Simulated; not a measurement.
Ideal-gas functions of `[BH4-]` at 298.15 K and 1 bar, from a frequency run at PBE0-D4/def2-TZVPD.

Molar mass 14.84 g/mol, point group Td (symmetry number 12), electronic degeneracy 1, moments of inertia 4.13, 4.131, 4.131 u Å². Harmonic wavenumbers (cm⁻¹, unscaled): 1062, 1062, 1062, 1183, 1183, 2266, 2266, 2266, 2272.

Use S(trans) = R[1.5 ln M + 2.5 ln T − 1.1517]; rotational temperatures θ = 24.2544 K / I; S(rot) = R[ln(√π/σ · √(T³/θAθBθC)) + 1.5]; for each mode x = 1.438777 ν̃/T, S = R[x/(eˣ − 1) − ln(1 − e⁻ˣ)] and H = RT x/(eˣ − 1); 1 cm⁻¹ = 0.0119627 kJ/mol; R = 8.31446 J/(mol·K).

Q: By hand: the entropy, in J/(mol·K).

A: Translation 142.5. Rotation: θ = 5.8727, 5.8713, 5.8713 K, giving 45.6. Vibration, mode by mode: 0.30, 0.30, 0.30, 0.19, 0.19, 0.00, 0.00, 0.00, 0.00, in all 1.3. Electronic 0.0. Sum 189.4 J/(mol·K).

Q: By hand: H − E and G − E in kJ/mol, counted from the electronic energy.

A: Zero-point energy ½ × 14622 × 0.0119627 = 87.5; thermal vibration 0.3; translation, rotation and pV give 4 RT = 9.9. H − E = 97.7 kJ/mol, and G − E = 97.7 − 298.15 × 189.4/1000 = 41.2 kJ/mol.

Vibration gives 1 % of the entropy; all modes have x over 3 and are hardly excited.

Wall times of runs on this molecule (5 atoms): PBE0-D4/def2-TZVPD relaxation, 2.6 s; PBE0-D4/def2-TZVPD vibrational analysis, 13 s. They ran on 2 threads (processor not recorded). The program was a development build.
